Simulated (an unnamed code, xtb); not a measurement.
Breaking the O1–O2 bond in O2 (multiplicity 3 held). Energies count from the point at 1.204 Å.


U- levels take the lowest unrestricted solution at each point, which mixes spins at long bonds. Active spaces are followed from rest. Curves can end on different states.

Cores are frozen in the correlated methods.

Run with the unnamed code with Gaussian orbitals; xtb for the GFN methods. Values without a source in brackets are computed. The GFN methods have no spin term and hold the electronic entropy of 300 K.

Energies in kcal/mol.

```
R (Å)  GFN2-xTB  U-CCSD(T)/cc-pVDZ  FIC-NEVPT4(SD) on CASSCF(12,8)/cc-pVDZ  FIC-MRCISD on CASSCF(12,8)/cc-pVDZ  FIC-MRCISD+Q on CASSCF(12,8)/cc-pVDZ
-----  --------  -----------------  --------------------------------------  ----------------------------------  ------------------------------------
0.963      99.7              109.9                                   110.5                               109.8                                 110.5
1.084      19.0               21.1                                    21.6                                21.3                                  21.6
1.204       0.0                0.0                                     0.0                                 0.0                                   0.0
1.325       9.4                8.2                                     6.8                                 7.0                                   6.8
1.445      31.5               26.8                                    24.2                                24.4                                  24.1
1.626      72.4               55.3                                    53.9                                53.8                                  53.7
1.806     112.5               86.4                                    78.7                                78.1                                  78.3
2.107     165.8              110.2                                   100.0                                98.5                                  99.4
2.408     199.7              112.7                                   103.2                               101.2                                 102.5
2.770     219.9              112.5                                   103.6                               101.6                                 102.9
3.251     228.7              112.5                                   103.7                               101.6                                 103.0
3.854     229.6              112.7                                   103.9                               101.9                                 103.3
4.817     229.6              112.8                                   104.0                               101.9                                 103.3
```

Doubts at one or more of the structures used: T1 above 0.05 (U-CCSD(T)/cc-pVDZ); the program's own flag: large difference (U-CCSD(T)/cc-pVDZ); a spin-contaminated determinant (U-CCSD(T)/cc-pVDZ); the program's own flag: other amplitudes (U-CCSD(T)/cc-pVDZ).
